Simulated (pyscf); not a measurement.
PySCF, gas phase, ωB97X-D3(BJ)/def2-SVP geometries.

### Question
For Cl–CH(Cl)–Cl (SMILES ClC(Cl)Cl) + Cl• (SMILES [Cl]) → Cl–C•(Cl)–Cl (SMILES Cl[C](Cl)Cl) + HCl (SMILES Cl), a hydrogen abstraction (doublet surface; C–H broken, Cl–H formed), PBE/def2-TZVP gives ΔE‡ = -9.7 kcal/mol and ΔE = -12.8 kcal/mol (zero: the separated reactants). In which direction and how far do B3LYP-D3(BJ)/def2-TZVP, M06-2X/def2-TZVP, ωB97M-D3(BJ)/def2-TZVP move these?

### Answer
B3LYP-D3(BJ): ΔE‡ = -3.4 kcal/mol, ΔE = -8.2 kcal/mol; M06-2X: ΔE‡ = 1.9 kcal/mol, ΔE = -6.3 kcal/mol; ωB97M-D3(BJ): ΔE‡ = 2.4 kcal/mol, ΔE = -7.0 kcal/mol. PBE's barrier lies under all of them, by 6.3 to 12.1 kcal/mol. Its reaction energy lies under all of them, by 4.7 to 6.6 kcal/mol. At PBE, B3LYP-D3(BJ) this geometry lies under the reactants; that is no barrier but a single point on another level's saddle; no saddle was searched for at these levels, so their own barriers stay open. One saddle was located; it need not be the lowest between these sides. The angle at the transferred H is 180°. Left out: the spin-orbit lowering of Cl.
